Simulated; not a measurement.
Rock-salt SrSe, treated with BLYP (PAW).

Settings: plane-wave cutoff 520 eV, 10×10×10 k mesh, Fermi–Dirac smearing 0.01 eV, scalar-relativistic PAW data made under PBE.

The cell has the measured lattice: a = b = c = 6.234 Å, α = β = γ = 90.00°.

**Question.** Give the computed band gap, smallest direct gap on the k points sampled and direct gap at Γ.

**Answer.** 
* **band gap**: 2.32 eV
* **smallest direct gap on the k points sampled**: 2.88 eV
* **direct gap at Γ**: 3.18 eV

Note: cell and atoms aren't relaxed at this level (pressure 3.3 GPa).

Spin–orbit coupling is not included.

Static lattice: no zero-point or thermal effects.
